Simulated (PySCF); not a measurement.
# triplet OCS at 6 levels

Wanted: a comparison of 6 runs (U-r2SCAN/def2-TZVP, U-wB97X/def2-TZVP, UB3LYP/def2-TZVP, UPBE/def2-TZVP, USCS-MP2/def2-TZVP, UCCSD(T)/def2-TZVP) of triplet OCS. The job is set up through a Python script.

The calculation is run with PySCF 2.14.0.

5 further runs of the same task are left out: 5 set aside as unsound or not needed. Runs told in other sessions of the task aren't counted.

### 1 Starting point

OCS: 3 atoms, total charge 0, spin state triplet. SMILES of the parent species: `O=C=S`. The shape is that of a GFN2-xTB optimisation. That shape belongs to the parent species and isn't relaxed for this state.

Bond lengths: O1–C2 1.154 Å, C2–S3 1.538 Å. Angles: O1–C2–S3 179.7°.

### 2 The energy at U-r2SCAN/def2-TZVP (run 1)

calc.py

```python
from pyscf import gto, dft

mol = gto.M(
    atom='O 0.917690 0.682680 0.579560; C 0.092740 0.066300 0.058350; S -1.010430 -0.748980 -0.637910',
    max_memory=1860,
    basis='def2-tzvp',
    verbose=3,
    spin=2,
)

mf = dft.UKS(mol, xc='r2scan')
mf.conv_tol = 1e-10
mf.grids.level = 5
mf.kernel()
if not mf.converged:
    mf = mf.newton().run(mf.mo_coeff, mf.mo_occ)

energy = mf.e_tot
print('E(%s) = %.9f' % ('R2SCAN', energy))
```

Command:

```sh
$ OMP_NUM_THREADS=1 python calc.py
```

Log:

```text
<dir> SyntaxWarning: invalid escape sequence '\W'
  S = {(paw_set(r)[0], bool(re.search(r"spin_orbit\W+true|paw_fr", str((r.get("files") or {}).get("input") or "")) or re.search("(?i)spin.orbit\W+(value\W+)?(true|yes)|value\W+spin-orbit", json.dumps(r.get("inputs"), default=str)))) for r in records}

WARN: HOMO -0.0810567442430145 >= LUMO -0.319162725788002

WARN: HOMO -0.0130219721371191 >= LUMO -0.199391490536441

WARN: HOMO -0.0819518554477354 >= LUMO -0.235604102340448

WARN: HOMO -0.0908972256660338 >= LUMO -0.253298605242584

WARN: HOMO -0.0973547489938969 >= LUMO -0.243367191005341

WARN: HOMO -0.0927210400596152 >= LUMO -0.23843599709231

WARN: HOMO -0.0953600396218732 >= LUMO -0.238779225297094

WARN: HOMO -0.0949472165007776 >= LUMO -0.238231930280044

WARN: HOMO -0.0948810920334324 >= LUMO -0.238164610275874

WARN: HOMO -0.094958112674739 >= LUMO -0.238211087007102

WARN: HOMO -0.0949410029194979 >= LUMO -0.238226476252535

WARN: HOMO -0.0949375522545424 >= LUMO -0.238227438158795

WARN: HOMO -0.094939229325341 >= LUMO -0.238229984315915

WARN: HOMO -0.0949392290241136 >= LUMO -0.238229734771963

WARN: HOMO -0.0949396389948518 >= LUMO -0.238229547567499

WARN: HOMO -0.0949393701649726 >= LUMO -0.238229451649929

WARN: HOMO -0.0949394646559796 >= LUMO -0.238229496597562

WARN: HOMO -0.0949394447580829 >= LUMO -0.238229458200721

WARN: HOMO -0.0949394693668921 >= LUMO -0.238229500513548

WARN: HOMO -0.0949395019808534 >= LUMO -0.238229512380826

converged SCF energy = -511.334354562038  <S^2> = 2.011377  2S+1 = 3.0075751
E(R2SCAN) = -511.334354562
```

Wall time 71 s (1 thread of Arm Neoverse V1, shared host); peak memory 0.54 GiB.

### 3 A single-point energy at U-wB97X/def2-TZVP (run 2)

job.py

```python
from pyscf import gto, dft

mol = gto.Mole()
mol.atom = '''
O    0.917690   0.682680   0.579560
C    0.092740   0.066300   0.058350
S   -1.010430  -0.748980  -0.637910
'''
mol.max_memory = 1860
mol.basis = 'def2-tzvp'
mol.verbose = 4
mol.spin = 2
mol.charge = 0
mol.build()

calc0 = dft.UKS(mol, xc='wb97x')
calc0.conv_tol = 1e-10
calc0.grids.level = 5
calc0.kernel()
if not calc0.converged:
    calc0 = calc0.newton().run(calc0.mo_coeff, calc0.mo_occ)

e_final = calc0.e_tot
print('E = %.10f Eh' % e_final)
```

Command:

```sh
$ OMP_NUM_THREADS=1 python job.py
```

Log:

```text
<dir> SyntaxWarning: invalid escape sequence '\W'
  S = {(paw_set(r)[0], bool(re.search(r"spin_orbit\W+true|paw_fr", str((r.get("files") or {}).get("input") or "")) or re.search("(?i)spin.orbit\W+(value\W+)?(true|yes)|value\W+spin-orbit", json.dumps(r.get("inputs"), default=str)))) for r in records}

PySCF version 2.14.0

[... 49 lines left out ...]
[... the frontier-level lines of each cycle are left out ...]
[... 1 line left out ...]
[... 1 line left out ...]
[... 70 lines left out ...]
converged SCF energy = -511.376752506462  <S^2> = 2.0087219  2S+1 = 3.005809
E = -511.3767525065 Eh
```

It took 38 s on 1 thread of Arm Neoverse V1, shared host; peak memory 0.5 GiB.

Runs 3 to 5 aren't shown in full; the table further down has their settings and results.

### 4 The energy at UCCSD(T)/def2-TZVP (run 6)

run.py

```python
from pyscf import gto, cc

mol = gto.M(
    atom=[
    ('O', (0.917690, 0.682680, 0.579560)),
    ('C', (0.092740, 0.066300, 0.058350)),
    ('S', (-1.010430, -0.748980, -0.637910)),
],
    spin=2,
    basis='def2-tzvp',
    verbose=3,
    max_memory=1860,
)

myscf = mol.UHF()
myscf.conv_tol = 1e-10
myscf.kernel()
if not myscf.converged:
    myscf = myscf.newton().run(myscf.mo_coeff, myscf.mo_occ)

mycc = cc.CCSD(myscf, frozen=7)
mycc.kernel()
e_t = mycc.ccsd_t()
e_final = mycc.e_tot + e_t
print('E = %.10f Eh' % e_final)
```

Command:

```sh
$ OMP_NUM_THREADS=1 python run.py
```

Log:

```text
<dir> SyntaxWarning: invalid escape sequence '\W'
  S = {(paw_set(r)[0], bool(re.search(r"spin_orbit\W+true|paw_fr", str((r.get("files") or {}).get("input") or "")) or re.search("(?i)spin.orbit\W+(value\W+)?(true|yes)|value\W+spin-orbit", json.dumps(r.get("inputs"), default=str)))) for r in records}

WARN: HOMO 0.0566056079528962 >= LUMO -0.345163695728822

converged SCF energy = -510.179534429665  <S^2> = 2.0328366  2S+1 = 3.0218118
E(UCCSD) = -510.6939096042025  E_corr = -0.5143751745375953
UCCSD(T) correction = -0.0249833973277851
E = -510.7188930015 Eh
```

Wall time 2.8 min (1 thread of Arm Neoverse V1, shared host); peak memory 3.2 GiB.

### 5 Overview of the runs

```tsv
run	level	integration grid	frozen core orbitals	energy (Eh)	dipole moment (D) of the reference	HOMO energy (eV)	⟨S²⟩	wall time
1	U-r2SCAN/def2-TZVP	5	–	-511.334355	1.53	-2.58	2.011	71 s
2	U-wB97X/def2-TZVP	5	–	-511.376753	1.69	-5.90	2.009	38 s
3	UB3LYP/def2-TZVP	5	–	-511.433527	1.62	-3.38	2.007	24 s
4	UPBE/def2-TZVP	5	–	-511.128684	1.43	-2.28	2.005	19 s
5	USCS-MP2/def2-TZVP	–	7	-510.657403	2.08	-7.12	2.033	5.1 s
6	UCCSD(T)/def2-TZVP	–	7	-510.718893	2.08	-7.12	2.033	2.8 min
```

### 6 Summary of results

| quantity | value |
| --- | --- |
| run 6: total energy | -510.71889 Eh |
| run 6: dipole moment (Hartree–Fock density) | 2.08 D |
| run 6: HOMO energy (Hartree–Fock orbitals) (highest over α and β) | -7.12 eV |
| run 6: LUMO energy (Hartree–Fock orbitals) (lowest over α and β) | -1.21 eV |
| run 6: correlation energy (7 core orbitals frozen) | -539.4 mEh |
| run 6: (T) correction | -24.98 mEh |
| run 6: ⟨S²⟩ of the reference determinant | 2.033 |
| run 6: T1 diagnostic | 0.022 |

In words: Over runs 1, 2, 3, 4 the dipole moment (its size) runs from 1.43 D (UPBE/def2-TZVP) to 1.69 D (U-wB97X/def2-TZVP). Totals of different functionals can't be ranked against each other. All runs together took 5.5 min, the longest 2.8 min.
